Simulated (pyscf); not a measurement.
[H₂N–AlH]• + H₂ -> H₂N–AlH₂ + H•, a hydrogen abstraction (doublet surface; H–H broken, Al–H formed). PySCF, gas phase, ωB97X-D3(BJ)/def2-SVP geometries. Energies in eV from the separated reactants.

GFN2-xTB: tblite. Open shells include the added spin-polarisation term (spGFN2-xTB), which plain GFN2-xTB lacks and which strongly lowers the free H atom; the energies below rest on it.

**Question.** Quick GFN2-xTB single points give ΔE‡ = -0.39 eV and ΔE = -0.53 eV. What does ωB97M-D3(BJ)/def2-TZVP give, and how far is the quick result from it?

**Answer.** ωB97M-D3(BJ)/def2-TZVP gives ΔE‡ = 0.88 eV and ΔE = +0.74 eV. GFN2-xTB lies 1.27 eV under it in the barrier and 1.26 eV under it in the reaction energy, so on this step it does not hold to within 0.13 eV. At GFN2-xTB this geometry lies under one side, so its ΔE‡ may be no barrier of that level. ωB97M-D3(BJ)/def2-TZVP has limits of its own. One saddle was located; it need not be the lowest between these sides. The angle at the transferred H is 174°.
